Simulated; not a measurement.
# Cohesive energy of 1T (CdI2-type) HfSe2 at several levels of theory

No measured value is used here.

| level (code) | value (eV/atom) | cell (Å³/atom) |
|---|---|---|
| LDA | 6.18 | 23.26 |
| PBE | 5.23 | 28.86 |
| revPBE | 4.88 | 37.26 |
| PBE-D3(BJ) | 5.58 | 24.29 |
| PBEsol-D3(BJ) | 6.06 | 22.55 |
| r²SCAN-D4 | 5.46 | 25.71 |
| r²SCAN+rVV10 | 5.58 | 25.22 |
| HSE06 | 5.17 | 28.06 |
| LC-ωPBE | 5.17 | 26.96 |
| r²SCAN0 | 5.22 | 26.57 |
| r²SCANh | 5.30 | 26.56 |

Free atoms are spin-polarised, in the lowest state found; at levels without +SOC their spin–orbit coupling is left out.  Density-functional levels without +SOC have no spin–orbit coupling, which shifts binding energies of heavy elements. LDA: LDA has no dispersion term either, though it tends to give short spacings of layers, chains or molecules. PBE, revPBE: for a layered or molecular solid the relaxed cell lies over 5 % above the published volume, where the minimum can be shallow. PBE, revPBE, HSE06, LC-ωPBE, r²SCAN0, r²SCANh: the cell comes from a level without a dispersion term, which matters for the spacing of layers, chains or molecules. HSE06, LC-ωPBE, r²SCAN0, r²SCANh: the free atom's electronic state is in doubt. Each level is taken at its own relaxed cell. Cutoffs and k meshes differ between the levels. The program's density-functional and Hartree–Fock values are scalar-relativistic unless marked +SOC, with PAW data made under PBE.

The program is a code for electronic structure.
